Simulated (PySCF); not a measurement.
Molecule: trans 3-Chloropropionitrile (SMILES N#CCCCl).

Atoms are numbered as in `[N:1]#[C:2][CH2:3][CH2:4][Cl:5]`. Each H is labelled by its parent atom.

Spin–spin couplings on one PBE0-D3(BJ)/def2-SVP geometry, PySCF, gas phase, non-relativistic, equivalent pairs averaged; isotopes $^{13}$C, $^{1}$H, $^{15}$N; basis pcJ-1.

Question: How do the couplings (Hz) change with the functional? Times are CPU seconds on shared hosts with different chips, so compare them loosely.

Answer: 
```
functional  functions  $^{1}J$(C4,H(C4))  $^{1}J$(C3,H(C3))  $^{1}J$(C2,C3)  $^{1}J$(N1,C2)  $^{1}J$(C3,C4)  $^{2}J$(C2,H(C3))  $^{2}J$(H(C3),H(C3))  core-s
        HF        179              196.8              184.4           127.8           -88.9            78.0              -54.9                 -43.8      12
       LDA        179              124.1              109.7            45.8            -8.2            23.1               -5.6                 -11.5     9.4
       PBE        179              147.7              132.2            55.5           -10.3            33.0               -8.1                 -16.0      16
       KT2        179              157.6              140.3            42.2            -3.6            24.6               -9.6                 -22.1      17
     B3LYP        179              161.3              144.7            65.6           -18.5            40.1              -10.0                 -18.4      42
      PBE0        179              152.9              136.8            63.1           -17.3            38.7              -11.1                 -18.7      20
     B97-2        179              145.8              129.7            62.1           -16.6            37.7              -10.4                 -16.5      20
 BHandHLYP        179              173.5              156.1            78.0           -30.1            50.1              -15.0                 -22.8      22
 CAM-B3LYP        179              158.6              142.2            66.2           -20.7            40.4              -10.6                 -18.9      27
```

Hardware used for the timed runs behind this: one thread of Arm Neoverse N1 or Arm Neoverse V2. The machines were shared with other jobs.
